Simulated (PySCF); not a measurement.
Members of one family of related compounds. The calculation used PySCF, TDDFT PBE0/def2-SVPD, vertical, gas phase, core orbitals frozen in the response. Geometries: GFN2-xTB; one conformer of each isolated species. Triplets are in the Tamm–Dancoff approximation. 'Strongest' means the level of largest summed f among the lowest 8 singlets; it needn't be the same kind of state in each.

**Question.** Rank by computed energy of the strongest computed level, highest first.
A. tert-butylamine, `CC(C)(C)N`
B. 2,2,2-trifluoroethylamine, `NCC(F)(F)F`
C. allylamine, `C=CCN`
D. cyclobutylamine, `NC1CCC1`

**Answer.** A (8.65 eV), B (8.51 eV), D (8.36 eV), C (7.70 eV).

```json
{"SMILES": "CC(C)(C)N", "strongest (eV)": "8.65", "f (S1)": "0.036", "gap (eV)": "7.39", "f (strongest)": "0.09", "α (au)": "60.2", "S1 mainly": "H→L (95%)"}
{"SMILES": "NCC(F)(F)F", "strongest (eV)": "8.51", "f (S1)": "0.010", "gap (eV)": "8.14", "f (strongest)": "0.06", "α (au)": "37.8", "S1 mainly": "H→L (96%)"}
{"SMILES": "NC1CCC1", "strongest (eV)": "8.36", "f (S1)": "0.032", "gap (eV)": "7.47", "f (strongest)": "0.04", "α (au)": "55.4", "S1 mainly": "H→L (87%)"}
{"SMILES": "C=CCN", "strongest (eV)": "7.70", "f (S1)": "0.017", "gap (eV)": "7.19", "f (strongest)": "0.18", "α (au)": "47.9", "S1 mainly": "H→L (95%)"}
```

H and L stand for HOMO and LUMO.

- `CC(C)(C)N`: Löwdin shares by element: HOMO nitrogen 62%, carbon 18% or more, hydrogen 6% or more; LUMO carbon 37% or more, hydrogen 7% or more (atoms not listed hold the other 56%).
- `NCC(F)(F)F`: Löwdin shares by element: HOMO nitrogen 66%, carbon 13% or more, hydrogen 12% or more; LUMO hydrogen 28% or more, carbon 24% or more, nitrogen 13% (atoms not listed hold the other 35%).
- `NC1CCC1`: Löwdin shares by element: HOMO nitrogen 56%, carbon 24% or more, hydrogen 6% or more; LUMO carbon 41% (atoms not listed hold the other 59%).
- `C=CCN`: Löwdin shares by element: HOMO nitrogen 58%, carbon 13% or more, hydrogen 12% or more (atoms not listed hold the other 17%); LUMO carbon 69%, hydrogen 6% or more (atoms not listed hold the other 25%).

Cost: 4 timed runs behind this (TDDFT PBE0/def2-SVPD; inputs of 10 to 16 atoms) needed 13 to 26 s of wall time each, on one thread (processor not recorded).
